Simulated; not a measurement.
# CHBO: an energy map over bond length B1–C2 and angle O3–C2–B1

Aim: map the energy of CHBO, SMILES B#CO over two coordinates, and find its wells, ridges and stiffness.

Computed with an electronic-structure code. Level: RHF/def2-TZVP.

**1. Starting geometry**

SMILES `B#CO`, 4 atoms, charge 0, spin multiplicity 1.

Atoms are counted from 1 here; the program's logs count them from 0.

Bond lengths: B1–C2 1.466 Å, C2–O3 1.297 Å, O3–H4 0.990 Å. Angles: B1–C2–O3 139.3°, C2–O3–H4 111.2°.

As a file:

```xyz
4
charge 0, multiplicity 1
B    -1.4251    0.9573    0.3622
C    -0.4344   -0.1220    0.3232
O     0.8375   -0.2829    0.1245
H     1.0220   -0.5524   -0.8099
```

**2. Relaxing the molecule**

input.yaml reads:

```yaml
crystal:
  periodic: [false, false, false]
  atoms:
    - { symbol: B, position_ang: [-1.42513, 0.957299, 0.362183] }
    - { symbol: C, position_ang: [-0.43435, -0.121988, 0.323214] }
    - { symbol: O, position_ang: [0.837494, -0.282874, 0.124486] }
    - { symbol: H, position_ang: [1.021996, -0.552438, -0.809884] }
basis:
  gaussian: { orbitals: def2-TZVP }
hamiltonian:
  xc: hf
output:
  forces: true
relax:
  f_tol: 0.003
  max_steps: 120
```

On the command line:

```
$ dft run input.yaml --threads 1 --pin off --max-ram 2560MiB --backend cpu --events-out ev --progress --plain --runs-dir out
```

The program printed:

```text
Warning: RAYON_NUM_THREADS=1 ignored (pool sized by the plan → 1); use --threads N
The last accepted step is kept in <dir> (removed where the run ends without a failure and the disk answers)
Engine: dft, aarch64-unknown-linux-gnu
Functional definition: HF
  exchange = exact_x
  correlation = 0
684 factors; their error is unknown
mean field evaluation 1: about -3748.0009 eV, gradient 2.3e1 eV
mean field evaluation 2: about -3749.0903 eV, gradient 1.4e1 eV
mean field evaluation 4: about -3749.6406 eV, gradient 1.5e0 eV
mean field evaluation 8: about -3749.7038 eV, gradient 2.9e-1 eV
mean field evaluation 16: about -3749.7523 eV, gradient 4.9e-1 eV
mean field evaluation 32: about -3749.4139 eV, gradient 1.5e0 eV
mean field evaluation 64: about -3748.4308 eV, gradient 1.0e1 eV
mean field evaluation 96: about -3749.7549 eV, gradient 6.9e-2 eV
mean field -3749.75505134 eV, -137.8009564617 hartree, gradient 3.5e-5 eV, S^2 0.000000; 2 other end points of the search recorded, 0 dependent functions left out
the calculation of the forces begins
reference -3749.75505134 eV, -137.8009564617 hartree; 10, 10 occupied and 89, 89 virtual orbitals, 684 factors
relax step   1: F+E_penalty+E_count = -3749.75505134 eV  Δ(F+E_penalty+E_count) = +0.000e0 eV  max|allowed force component| = 2.894e0 eV/Å  Δτ_max = 0.0000 Å  (161 SCF iters, accepted)
these checks for a lower state are left out or cut short: starts, cluster_reference, orbital_swaps, neighbouring_geometries, increment
684 factors; their error is unknown
mean field -3750.01827401 eV, -137.8106297163 hartree, gradient 8.8e-6 eV, S^2 0.000000; 0 other end points of the search recorded, 0 dependent functions left out
the calculation of the forces begins
reference -3750.01827401 eV, -137.8106297163 hartree; 10, 10 occupied and 89, 89 virtual orbitals, 684 factors
relax step   2: F+E_penalty+E_count = -3750.01827401 eV  Δ(F+E_penalty+E_count) = -2.632e-1 eV  max|allowed force component| = 1.294e0 eV/Å  Δτ_max = 0.1252 Å  (74 SCF iters, accepted)
these checks for a lower state are left out or cut short: starts, cluster_reference, orbital_swaps, neighbouring_geometries, increment
684 factors; their error is unknown
mean field -3750.24250069 eV, -137.8188698947 hartree, gradient 7.0e-5 eV, S^2 0.000000; 0 other end points of the search recorded, 0 dependent functions left out
the calculation of the forces begins
reference -3750.24250069 eV, -137.8188698947 hartree; 10, 10 occupied and 89, 89 virtual orbitals, 684 factors
relax step   3: F+E_penalty+E_count = -3750.24250069 eV  Δ(F+E_penalty+E_count) = -2.242e-1 eV  max|allowed force component| = 1.074e0 eV/Å  Δτ_max = 0.1959 Å  (66 SCF iters, accepted)
these checks for a lower state are left out or cut short: starts, cluster_reference, orbital_swaps, neighbouring_geometries, increment
684 factors; their error is unknown
mean field -3750.26802938 eV, -137.8198080568 hartree, gradient 6.8e-5 eV, S^2 0.000000; 0 other end points of the search recorded, 0 dependent functions left out
the calculation of the forces begins
reference -3750.26802938 eV, -137.8198080568 hartree; 10, 10 occupied and 89, 89 virtual orbitals, 684 factors
relax step   4: F+E_penalty+E_count = -3750.26802938 eV  Δ(F+E_penalty+E_count) = -2.553e-2 eV  max|allowed force component| = 8.341e-1 eV/Å  Δτ_max = 0.1036 Å  (60 SCF iters, accepted)
these checks for a lower state are left out or cut short: starts, cluster_reference, orbital_swaps, neighbouring_geometries, increment
684 factors; their error is unknown
mean field evaluation 128: about -3750.2220 eV, gradient 4.2e0 eV
mean field -3750.30719874 eV, -137.8212475043 hartree, gradient 7.6e-5 eV, S^2 0.000000; 0 other end points of the search recorded, 0 dependent functions left out
the calculation of the forces begins
reference -3750.30719874 eV, -137.8212475043 hartree; 10, 10 occupied and 89, 89 virtual orbitals, 684 factors
relax step   5: F+E_penalty+E_count = -3750.30719874 eV  Δ(F+E_penalty+E_count) = -3.917e-2 eV  max|allowed force component| = 8.202e-1 eV/Å  Δτ_max = 0.0559 Å  (54 SCF iters, accepted)
these checks for a lower state are left out or cut short: starts, cluster_reference, orbital_swaps, neighbouring_geometries, increment
684 factors; their error is unknown
mean field -3750.33436194 eV, -137.8222457334 hartree, gradient 8.3e-5 eV, S^2 0.000000; 0 other end points of the search recorded, 0 dependent functions left out
the calculation of the forces begins
reference -3750.33436194 eV, -137.8222457334 hartree; 10, 10 occupied and 89, 89 virtual orbitals, 684 factors
relax step   6: F+E_penalty+E_count = -3750.33436194 eV  Δ(F+E_penalty+E_count) = -2.716e-2 eV  max|allowed force component| = 5.090e-1 eV/Å  Δτ_max = 0.0619 Å  (62 SCF iters, accepted)
these checks for a lower state are left out or cut short: starts, cluster_reference, orbital_swaps, neighbouring_geometries, increment
684 factors; their error is unknown
mean field -3750.34948344 eV, -137.8228014384 hartree, gradient 7.1e-5 eV, S^2 0.000000; 0 other end points of the search recorded, 0 dependent functions left out
the calculation of the forces begins
reference -3750.34948344 eV, -137.8228014384 hartree; 10, 10 occupied and 89, 89 virtual orbitals, 684 factors
relax step   7: F+E_penalty+E_count = -3750.34948344 eV  Δ(F+E_penalty+E_count) = -1.512e-2 eV  max|allowed force component| = 3.195e-1 eV/Å  Δτ_max = 0.0762 Å  (59 SCF iters, accepted)
these checks for a lower state are left out or cut short: starts, cluster_reference, orbital_swaps, neighbouring_geometries, increment
684 factors; their error is unknown
mean field evaluation 160: about -3750.3471 eV, gradient 1.3e-5 eV
mean field -3750.34713770 eV, -137.8227152338 hartree, gradient 1.3e-5 eV, S^2 0.000000; 0 other end points of the search recorded, 0 dependent functions left out
the calculation of the forces begins
reference -3750.34713770 eV, -137.8227152338 hartree; 10, 10 occupied and 89, 89 virtual orbitals, 684 factors
relax step   8: F+E_penalty+E_count = -3750.34713770 eV  Δ(F+E_penalty+E_count) = +2.346e-3 eV  max|allowed force component| = 9.410e-2 eV/Å  Δτ_max = 0.0386 Å  (55 SCF iters, rejected (line search))
these checks for a lower state are left out or cut short: starts, cluster_reference, orbital_swaps, neighbouring_geometries, increment
684 factors; their error is unknown
mean field -3750.35268148 eV, -137.8229189639 hartree, gradient 8.7e-5 eV, S^2 0.000000; 0 other end points of the search recorded, 0 dependent functions left out
the calculation of the forces begins
reference -3750.35268148 eV, -137.8229189639 hartree; 10, 10 occupied and 89, 89 virtual orbitals, 684 factors
relax step   9: F+E_penalty+E_count = -3750.35268148 eV  Δ(F+E_penalty+E_count) = -3.198e-3 eV  max|allowed force component| = 4.933e-3 eV/Å  Δτ_max = 0.0170 Å  (53 SCF iters, accepted)
these checks for a lower state are left out or cut short: starts, cluster_reference, orbital_swaps, neighbouring_geometries, increment
684 factors; their error is unknown
mean field -3750.35268152 eV, -137.8229189656 hartree, gradient 7.2e-5 eV, S^2 0.000000; 0 other end points of the search recorded, 0 dependent functions left out
the calculation of the forces begins
reference -3750.35268152 eV, -137.8229189656 hartree; 10, 10 occupied and 89, 89 virtual orbitals, 684 factors
relax step  10: F+E_penalty+E_count = -3750.35268152 eV  Δ(F+E_penalty+E_count) = -4.638e-8 eV  max|allowed force component| = 1.955e-2 eV/Å  Δτ_max = 0.0009 Å  (50 SCF iters, accepted)
these checks for a lower state are left out or cut short: starts, cluster_reference, orbital_swaps, neighbouring_geometries, increment
684 factors; their error is unknown
mean field -3750.35268545 eV, -137.8229191101 hartree, gradient 8.1e-5 eV, S^2 0.000000; 0 other end points of the search recorded, 0 dependent functions left out
the calculation of the forces begins
reference -3750.35268545 eV, -137.8229191101 hartree; 10, 10 occupied and 89, 89 virtual orbitals, 684 factors
relax step  11: F+E_penalty+E_count = -3750.35268545 eV  Δ(F+E_penalty+E_count) = -3.932e-6 eV  max|allowed force component| = 1.203e-3 eV/Å  Δτ_max = 0.0003 Å  (50 SCF iters, accepted)
684 factors; their error is unknown
mean field evaluation 192: about -3750.3527 eV, gradient 8.1e-5 eV
mean field -3750.35268545 eV, -137.8229191101 hartree, gradient 8.1e-5 eV, S^2 0.000000; 1 other end points of the search recorded, 0 dependent functions left out
the calculation of the forces begins
reference -3750.35268545 eV, -137.8229191101 hartree; 10, 10 occupied and 89, 89 virtual orbitals, 684 factors
Total energy: -3750.35268545 eV, -137.8229191101 hartree
Atom 0 at    -1.417100     0.918065     0.697585 Å, force     0.000915    -0.000783    -0.000877 eV/Å
Atom 1 at    -0.497526    -0.027613    -0.176428 Å, force    -0.001203     0.000832     0.000900 eV/Å
Atom 2 at     0.754763    -0.143494     0.044320 Å, force    -0.000110     0.000124     0.000371 eV/Å
Atom 3 at     1.159873    -0.746960    -0.565479 Å, force     0.000399    -0.000173    -0.000394 eV/Å
Dipole moment:     0.678698    -0.376677    -0.258274 e Å
```

It took 13 s on 1 thread of Arm Neoverse V2, shared host; peak memory 0.14 GiB.

Along the way: (the energy doesn't fall at every step)

```tsv
step	energy from step 1 (eV)	largest force component (eV/Å)
1	0.0000	2.8940
2	-0.2632	1.2944
3	-0.4875	1.0742
4	-0.5130	0.8341
5	-0.5521	0.8202
6	-0.5793	0.5090
7	-0.5944	0.3195
8	-0.5921	0.0941
9	-0.5976	0.0049
10	-0.5976	0.0196
11	-0.5976	0.0012
```

Distances of close pairs at the start and the end, largest changes first:

```tsv
bond	before (Å)	after (Å)	change (Å)
B1–C2	1.466	1.582	+0.117
O3–H4	0.990	0.949	-0.041
C2–O3	1.297	1.277	-0.020
```

**3. Plan of the scan**

- bond length B1–C2: 15 values from 1.361 to 2.215 Å
- angle O3–C2–B1: 15 values from 76.9 to 166.9 °

Nothing else is relaxed (all other coordinates rigid). Energies count from the relaxed molecule at the same level.

Of the runs on the grid, 3 are shown in the steps below; the others differ only in the two coordinates.

**4. Grid point bond length B1–C2 = 1.361 Å, angle O3–C2–B1 = 115.5°**

input.yaml reads:

```yaml
crystal:
  periodic: [false, false, false]
  atoms:
    - { symbol: B, position_ang: [-1.4171, 0.918065, 0.697585] }
    - { symbol: C, position_ang: [-0.626161, 0.104674, -0.054167] }
    - { symbol: O, position_ang: [0.60775, 0.081947, 0.27345] }
    - { symbol: H, position_ang: [1.104284, -0.501604, -0.286071] }
basis:
  gaussian: { orbitals: def2-TZVP }
hamiltonian:
  xc: hf
output:
  forces: true
```

On the command line:

```
$ dft run input.yaml --threads 1 --pin off --max-ram 2560MiB --backend cpu --events-out ev --progress --plain --runs-dir out
```

The program printed:

```text
Warning: RAYON_NUM_THREADS=1 ignored (pool sized by the plan → 1); use --threads N
Engine: dft, aarch64-unknown-linux-gnu
Functional definition: HF
  exchange = exact_x
  correlation = 0
684 factors; their error is unknown
mean field evaluation 1: about -3745.7046 eV, gradient 2.9e1 eV
mean field evaluation 2: about -3746.7447 eV, gradient 2.2e1 eV
mean field evaluation 4: about -3747.8343 eV, gradient 1.9e0 eV
mean field evaluation 8: about -3747.8524 eV, gradient 2.3e-1 eV
mean field evaluation 16: about -3747.9071 eV, gradient 1.6e-2 eV
mean field evaluation 32: about -3749.4434 eV, gradient 2.0e-5 eV
mean field evaluation 64: about -3749.3118 eV, gradient 1.1e0 eV
mean field -3749.44342145 eV, -137.7895042743 hartree, gradient 1.3e-5 eV, S^2 0.000000; 0 other end points of the search recorded, 0 dependent functions left out
the calculation of the forces begins
reference -3749.44342145 eV, -137.7895042743 hartree; 10, 10 occupied and 89, 89 virtual orbitals, 684 factors
Total energy: -3749.44342145 eV, -137.7895042743 hartree
Atom 0 at    -1.417100     0.918065     0.697585 Å, force    -6.052824     5.349608     4.699322 eV/Å
Atom 1 at    -0.626161     0.104674    -0.054167 Å, force     5.547483    -4.712356    -4.077488 eV/Å
Atom 2 at     0.607750     0.081947     0.273450 Å, force     0.357956    -0.630648    -0.656140 eV/Å
Atom 3 at     1.104284    -0.501604    -0.286071 Å, force     0.147385    -0.006603     0.034306 eV/Å
Dipole moment:     0.754226    -0.450810    -0.325874 e Å
```

Run time: 1.4 s. Hardware: 1 thread of Arm Neoverse V2, shared host; peak memory 0.14 GiB.

On the map this point reads 21.0 kcal/mol.

**5. The run at bond length B1–C2 = 2.093 Å, angle O3–C2–B1 = 166.9°**

input.yaml reads:

```yaml
crystal:
  periodic: [false, false, false]
  atoms:
    - { symbol: B, position_ang: [-1.4171, 0.918065, 0.697585] }
    - { symbol: C, position_ang: [-0.200762, -0.332801, -0.458489] }
    - { symbol: O, position_ang: [0.751603, -0.99926, -0.9869] }
    - { symbol: H, position_ang: [0.443944, -1.528165, -1.711984] }
basis:
  gaussian: { orbitals: def2-TZVP }
hamiltonian:
  xc: hf
output:
  forces: true
```

On the command line:

```
$ dft run input.yaml --threads 1 --pin off --max-ram 2560MiB --backend cpu --events-out ev --progress --plain --runs-dir out
```

The program printed:

```text
Warning: RAYON_NUM_THREADS=1 ignored (pool sized by the plan → 1); use --threads N
Engine: dft, aarch64-unknown-linux-gnu
Functional definition: HF
  exchange = exact_x
  correlation = 0
684 factors; their error is unknown
mean field evaluation 1: about -3746.3862 eV, gradient 2.5e1 eV
mean field evaluation 2: about -3747.4730 eV, gradient 1.6e1 eV
mean field evaluation 4: about -3748.0735 eV, gradient 8.3e-1 eV
mean field evaluation 8: about -3748.0864 eV, gradient 1.4e-1 eV
mean field evaluation 16: about -3746.4307 eV, gradient 2.5e1 eV
mean field evaluation 32: about -3748.1228 eV, gradient 8.8e-1 eV
mean field evaluation 64: about -3747.0005 eV, gradient 7.3e-2 eV
mean field -3748.12816510 eV, -137.7411694950 hartree, gradient 9.4e-6 eV, S^2 0.000000; 0 other end points of the search recorded, 0 dependent functions left out
the calculation of the forces begins
reference -3748.12816510 eV, -137.7411694950 hartree; 10, 10 occupied and 89, 89 virtual orbitals, 684 factors
Total energy: -3748.12816510 eV, -137.7411694950 hartree
Atom 0 at    -1.417100     0.918065     0.697585 Å, force     2.527905    -2.195765    -1.916485 eV/Å
Atom 1 at    -0.200762    -0.332801    -0.458489 Å, force    -2.337113     1.537344     1.178816 eV/Å
Atom 2 at     0.751603    -0.999260    -0.986900 Å, force    -0.118500     0.754671     0.874364 eV/Å
Atom 3 at     0.443944    -1.528165    -1.711984 Å, force    -0.072293    -0.096251    -0.136695 eV/Å
Dipole moment:     0.080830    -0.241121    -0.266997 e Å
```

Wall time 1.4 s (1 thread of Arm Neoverse V2, shared host); peak memory 0.13 GiB.

On the map this point reads 51.3 kcal/mol.

**6. Grid point bond length B1–C2 = 1.605 Å, angle O3–C2–B1 = 121.9°**

input.yaml reads:

```yaml
crystal:
  periodic: [false, false, false]
  atoms:
    - { symbol: B, position_ang: [-1.4171, 0.918065, 0.697585] }
    - { symbol: C, position_ang: [-0.484361, -0.041151, -0.188941] }
    - { symbol: O, position_ang: [0.767898, -0.156772, 0.032113] }
    - { symbol: H, position_ang: [1.173273, -0.760192, -0.577555] }
basis:
  gaussian: { orbitals: def2-TZVP }
hamiltonian:
  xc: hf
output:
  forces: true
```

On the command line:

```
$ dft run input.yaml --threads 1 --pin off --max-ram 2560MiB --backend cpu --events-out ev --progress --plain --runs-dir out
```

The program printed:

```text
Warning: RAYON_NUM_THREADS=1 ignored (pool sized by the plan → 1); use --threads N
Engine: dft, aarch64-unknown-linux-gnu
Functional definition: HF
  exchange = exact_x
  correlation = 0
684 factors; their error is unknown
mean field evaluation 1: about -3746.2585 eV, gradient 2.8e1 eV
mean field evaluation 2: about -3747.2412 eV, gradient 2.0e1 eV
mean field evaluation 4: about -3748.1291 eV, gradient 1.8e0 eV
mean field evaluation 8: about -3748.1641 eV, gradient 1.6e-1 eV
mean field evaluation 16: about -3748.1640 eV, gradient 2.2e-2 eV
mean field evaluation 32: about -3750.3473 eV, gradient 1.4e-5 eV
mean field -3750.34734292 eV, -137.8227227757 hartree, gradient 1.3e-5 eV, S^2 0.000000; 0 other end points of the search recorded, 0 dependent functions left out
the calculation of the forces begins
reference -3750.34734292 eV, -137.8227227757 hartree; 10, 10 occupied and 89, 89 virtual orbitals, 684 factors
Total energy: -3750.34734292 eV, -137.8227227757 hartree
Atom 0 at    -1.417100     0.918065     0.697585 Å, force     0.303594    -0.264238    -0.230993 eV/Å
Atom 1 at    -0.484361    -0.041151    -0.188941 Å, force    -0.306193     0.223890     0.181718 eV/Å
Atom 2 at     0.767898    -0.156772     0.032113 Å, force     0.012795     0.040168     0.052299 eV/Å
Atom 3 at     1.173273    -0.760192    -0.577555 Å, force    -0.010195     0.000180    -0.003024 eV/Å
Dipole moment:     0.669048    -0.364947    -0.246924 e Å
```

It took 0.98 s on 1 thread of Arm Neoverse V2, shared host; peak memory 0.13 GiB.

On the map this point reads 0.12 kcal/mol.

(Part 1 of 2 ends here.)
